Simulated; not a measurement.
Input file for the program: R-B2PLYP/def2-TZVPPD on PH3 (SMILES P). Files ending in .json are basis or fitting sets from the Basis Set Exchange.

Input:
```yaml
crystal:
  periodic: [false, false, false]
  atoms:
    - {symbol: P, position_ang: [-0.17174498, 0.15678966, -0.14074234]}
    - {symbol: H, position_ang: [-1.49194435, -0.11720154, 0.29923090]}
    - {symbol: H, position_ang: [-0.48995360, -0.05068976, -1.50775205]}
    - {symbol: H, position_ang: [0.26103284, -1.17997218, 0.05251970]}
basis:
  gaussian:
    orbitals: def2-TZVPPD.json
hamiltonian:
  xc: {name: B2PLYP}
magnetization: {spin_polarized: false}
correlation: {electrons: outside_noble_gas}
scf: {lower_state_search: off}
```

Output:

```
WARN dft: RAYON_NUM_THREADS=2 ignored (pool sized by the plan → 2); use --threads N
Functional definition: B2PLYP
these checks for a lower state are left out or cut short: stability, starts, cluster_reference, orbital_swaps, neighbouring_geometries, increment
integrals: 0.05 GiB planned
541 factors; integrals over basis functions are off by at most 1.0e-3 eV
mean field: 0.23 GiB planned
mean field evaluation 1: about -9332.2948 eV, gradient 8.5e0 eV
mean field evaluation 2: about -9332.2951 eV, gradient 8.5e0 eV
mean field evaluation 4: about -9332.5698 eV, gradient 6.5e-1 eV
mean field evaluation 8: about -9332.5719 eV, gradient 8.0e-3 eV
mean field -9332.57193825 eV, -342.9656928864 hartree, gradient 2.9e-6 eV, S^2 0.000000; 0 other end points of the search recorded, 0 dependent functions left out
5 core orbitals not correlated
reference -9332.57206260 eV, -342.9656974558 hartree; 4, 4 occupied and 90, 90 virtual orbitals, 541 factors
second order -5.74783991 eV of doubles, -0.00000000 eV of singles
Total energy: -9334.12397937 eV, -343.0227293454 hartree
Checks for a lower state left out: stability, starts, cluster_reference, orbital_swaps, neighbouring_geometries, increment
```

The run converged.

Cost: roughly 0.5 core-seconds.
